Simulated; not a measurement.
PdS (P4₂/m, No. 84) was calculated with r²SCAN (PAW).

Numerical settings: plane-wave cutoff 560 eV, 10×10×8 k mesh (along the axes of the cell as run), Fermi–Dirac smearing 0.05 eV, scalar-relativistic PAW data made under PBE.

Cell (measured lattice):

```
PdS
1.0
    6.42900     0.00000     0.00000
    0.00000     6.42900     0.00000
    0.00000     0.00000     6.61100
Pd S
8 8
Direct
  0.00000   0.50000   0.00000
  0.50000   0.00000   0.50000
  0.00000   0.00000   0.25000
  0.00000   0.00000   0.75000
  0.46779   0.25713   0.00000
  0.53221   0.74287   0.00000
  0.74287   0.46779   0.50000
  0.25713   0.53221   0.50000
  0.19361   0.30754   0.22904
  0.80639   0.69246   0.22904
  0.69246   0.19361   0.72904
  0.30754   0.80639   0.72904
  0.80639   0.69246   0.77096
  0.19361   0.30754   0.77096
  0.30754   0.80639   0.27096
  0.69246   0.19361   0.27096
```

### Question
Predict the band gap.

### Answer

- band gap: 0.17 eV (on the SCF k mesh)

Note: cell and atoms aren't relaxed at this level (largest force component 0.10 eV/Å, pressure 2.3 GPa).

Spin–orbit coupling is not included.

Static lattice: no zero-point or thermal effects.

It cost about 3 core-minutes (a rough figure) of CPU time.
